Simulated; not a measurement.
Band gap of wurtzite MgTe at the measured cell as the share of exact exchange is varied in the full-range PBE0 form (plane-wave PAW, no spin–orbit coupling; the standard share is 25 %).

```json
[
 {"exact exchange (%)": "10", "gap (eV)": "3.13"},
 {"exact exchange (%)": "15", "gap (eV)": "3.43"},
 {"exact exchange (%)": "35", "gap (eV)": "4.67"},
 {"exact exchange (%)": "40", "gap (eV)": "4.98"},
 {"exact exchange (%)": "60", "gap (eV)": "6.28"}
]
```

Question: Fit a straight line to the open gaps and predict the gap at 30 % exact exchange.

Answer: With x the share in % and y the gap in eV: means 32.0 and 4.498; Σ(Δx Δy) = 103, Σ(Δx²) = 1630, so the slope is 0.0629 eV per %. At x = 30: 4.498 + 0.0629 × (30 − 32.0) = 4.37 eV. The run gives 4.35 eV.
